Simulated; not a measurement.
For Al2CdS4 (I-4, No. 82), PBEsol (plane waves, PAW) gives:

```
Item                                  Result
------------------------------  ------------
equilibrium lattice constant a       5.521 Å
lattice parameter c                 10.153 Å
cohesive energy                 4.16 eV/atom
band gap                             2.82 eV
```

**Question.** What does HSE06 (PAW) give for the same quantities?

**Answer.** 
- lattice constant a: 5.606 Å (increases by 1.5 %)
- lattice parameter c: 10.193 Å (increases by 0.4 %)
- cohesive energy: 3.85 eV/atom (decreases by 0.31 eV/atom)
- band gap: 3.92 eV (goes up by 1.10 eV)

Changes are worked out from the printed values.

Unless a cell is named, each level is at its own relaxed cell (PBEsol 22.11, HSE06 22.88 Å³/atom).

Levels without +SOC have no spin–orbit coupling; where heavier elements are present it shifts gaps, mostly down, and can invert bands. Density-functional gaps are differences of (generalised) Kohn–Sham levels.

The program's density-functional and Hartree–Fock values are scalar-relativistic unless marked +SOC, with PAW data made under PBE.
